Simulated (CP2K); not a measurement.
# DFTB2 run of O3 (SMILES O=[O+][O-])

Aim: the vertical singlet–triplet gap of O3 at DFTB2, from 2 runs. 

The calculation is run with CP2K 2026.2.

19 further runs of the same task are left out: 15 that didn't finish, 4 set aside as unsound or not needed.

## 1. Starting point

The species is O3 (3 atoms), meant as a singlet with charge 0. SMILES: `O=[O+][O-]`. The coordinates come from a PBE0-D4/def2-TZVP relaxation.

Bond lengths: O1–O2 1.238 Å, O2–O3 1.238 Å. Angles: O1–O2–O3 118.4°.

## 2. A single-point energy at DFTB2

molecule.xyz reads:

```xyz
3

O      0.848700    -0.535900     0.409500
O     -0.228900    -0.317600    -0.159400
O     -0.619800     0.853500    -0.250100
```

qs.inp reads:

```
&FORCE_EVAL
  METHOD QS
  &DFT
    &QS
      METHOD DFTB
      EPS_DEFAULT 1.0E-10
      &DFTB
        SELF_CONSISTENT T
        &PARAMETER
          PARAM_FILE_PATH DFTB/scc
          PARAM_FILE_NAME scc_parameter
          UFF_FORCE_FIELD uff_table
        &END PARAMETER
      &END DFTB
    &END QS
    &POISSON
      PERIODIC NONE
      POISSON_SOLVER ANALYTIC
    &END POISSON
    &SCF
      SCF_GUESS ATOMIC
      EPS_SCF 1.0E-06
      MAX_SCF 40
      &OT
        MINIMIZER CG
        PRECONDITIONER FULL_SINGLE_INVERSE
      &END OT
      &OUTER_SCF
        EPS_SCF 1.0E-06
        MAX_SCF 10
      &END OUTER_SCF
    &END SCF
    &PRINT
      &MOMENTS
        PERIODIC F
        REFERENCE COM
        MAX_MOMENT 1
      &END MOMENTS
      &MO_CUBES
        NLUMO 3
        NHOMO -1
        WRITE_CUBE F
      &END MO_CUBES
      &HIRSHFELD OFF
      &END HIRSHFELD
    &END PRINT
  &END DFT
  &SUBSYS
    &CELL
      ABC 9.5 9.4 8.7
      PERIODIC NONE
    &END CELL
    &TOPOLOGY
      COORD_FILE_NAME molecule.xyz
      COORD_FILE_FORMAT XYZ
      &CENTER_COORDINATES
      &END CENTER_COORDINATES
    &END TOPOLOGY
  &END SUBSYS
&END FORCE_EVAL

&GLOBAL
  PROJECT qs
  RUN_TYPE ENERGY
  PRINT_LEVEL MEDIUM
&END GLOBAL
```

Launch:

```sh
$ OMP_NUM_THREADS=1 cp2k.psmp -i qs.inp -o qs.out
```

Output (excerpt; [...] marks lines left out):

```text
CP2K| version string:                                       CP2K version 2026.2
[...]
 GLOBAL| Method name                                                        CP2K
[...]
 GLOBAL| Run type                                                         ENERGY
[...]
                             - Atoms:                                          3
[...]
                             - Spherical basis functions:                     12
[...]
 Number of electrons:                                                         18
[...]
     1 OT CG       0.80E-01    0.0     0.36555451        -7.2491408587 -7.25E+00
[...]
    39 OT CG       0.97E-01    0.0     0.00000082        -9.7307861151 -5.49E-12
  *** SCF run converged in    39 steps ***
[...]
 TB_DIPOLE| Moment [Debye]         -0.78727162      -1.09230523      -0.54823139
 TB_DIPOLE| Derivative [a.u.]       0.00000000       0.00000000       0.00000000
 *** WARNING in qs_scf_post_tb.F:608 :: Printing of MO cube files not ***
 *** implemented for TB methods.                                      ***
 ENERGY| Total FORCE_EVAL ( QS ) energy [hartree]             -9.730786115119608
[...]
```

It took 0.6 s on 1 thread of Arm Neoverse V1, shared host.

## 3. The triplet at the same level

molecule.xyz is that of step 2.

gas.inp reads:

```
&GLOBAL
 PROJECT gas
 RUN_TYPE ENERGY
 PRINT_LEVEL MEDIUM
&END GLOBAL

&FORCE_EVAL
 METHOD Quickstep
 &DFT
  MULTIPLICITY 3
  UKS T
  &QS
   METHOD DFTB
   EPS_DEFAULT 1.0E-10
   &DFTB
    SELF_CONSISTENT T
    &PARAMETER
     PARAM_FILE_PATH DFTB/scc
     PARAM_FILE_NAME scc_parameter
     UFF_FORCE_FIELD uff_table
    &END PARAMETER
   &END DFTB
  &END QS
  &POISSON
   PERIODIC NONE
   POISSON_SOLVER ANALYTIC
  &END POISSON
  &SCF
   SCF_GUESS ATOMIC
   EPS_SCF 1.0E-06
   MAX_SCF 40
   &OT
    MINIMIZER CG
    PRECONDITIONER FULL_SINGLE_INVERSE
   &END OT
   &OUTER_SCF
    EPS_SCF 1.0E-06
    MAX_SCF 10
   &END OUTER_SCF
  &END SCF
  &PRINT
   &MOMENTS
    PERIODIC F
    REFERENCE COM
    MAX_MOMENT 1
   &END MOMENTS
   &MO_CUBES
    NLUMO 3
    NHOMO -1
    WRITE_CUBE F
   &END MO_CUBES
   &HIRSHFELD OFF
   &END HIRSHFELD
  &END PRINT
 &END DFT
 &SUBSYS
  &CELL
   ABC 9.5 9.4 8.7
   PERIODIC NONE
  &END CELL
  &TOPOLOGY
   COORD_FILE_NAME molecule.xyz
   COORD_FILE_FORMAT XYZ
   &CENTER_COORDINATES
   &END CENTER_COORDINATES
  &END TOPOLOGY
 &END SUBSYS
&END FORCE_EVAL
```

Launch:

```sh
$ OMP_NUM_THREADS=1 cp2k.psmp -i gas.inp -o gas.out
```

Output (excerpt; [...] marks lines left out):

```text
CP2K| version string:                                       CP2K version 2026.2
[...]
 GLOBAL| Method name                                                        CP2K
[...]
 GLOBAL| Run type                                                         ENERGY
[...]
                             - Atoms:                                          3
[...]
                             - Spherical basis functions:                     12
[...]
 Number of electrons:                                                         10
[...]
     1 OT CG       0.80E-01    0.0     0.19621185        -6.8923845571 -6.89E+00
[...]
     1 OT CG       0.80E-01    0.0     0.00000099        -9.6155842669 -3.91E-11
  *** SCF run converged in     1 steps ***
[...]
 TB_DIPOLE| Moment [Debye]         -0.46886113      -0.65016052      -0.32646170
 TB_DIPOLE| Derivative [a.u.]       0.00000000       0.00000000       0.00000000
 *** WARNING in qs_scf_post_tb.F:608 :: Printing of MO cube files not ***
 *** implemented for TB methods.                                      ***
 ENERGY| Total FORCE_EVAL ( QS ) energy [hartree]             -9.615584266916818
[...]
```

It took 1.7 s on 1 thread of Arm Neoverse V1, shared host.

## 4. Results

At DFTB2:

```
                                          quantity        value
                             singlet: total energy  -9.73079 Eh
singlet: dipole moment (from atomic charges alone)       1.45 D
                             triplet: total energy  -9.61558 Eh
triplet: dipole moment (from atomic charges alone)       0.87 D
  vertical energy of the triplet above the singlet     3.135 eV
```

What this shows: The method runs without spin polarisation, so open shells lack the exchange term that lowers high spin: such gaps come out too high and can have the wrong sign. At this shape the triplet lies 3.13 eV (72 kcal/mol) above the singlet. The dipole (singlet) comes from point charges on the atoms alone, without atomic dipoles, so it is partial. The dipole (triplet) comes from point charges on the atoms alone, without atomic dipoles, so it is partial.
